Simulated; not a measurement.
How the elastic constant C44 of rock-salt SrTe moves with the method

No measured value is used here.

```
level (code)    value (GPa)  cell (Å³/atom)
--------------  -----------  --------------
LDA           15.5           34.74
PBE            [?]           37.91
HSE06         15.9           37.51
```

Q: What belongs in the gaps?

A: 
- PBE, value (GPa): 14.8

Each level is taken at its own relaxed cell. K meshes differ between the levels. The program's density-functional and Hartree–Fock values are scalar-relativistic unless marked +SOC, with PAW data made under PBE.
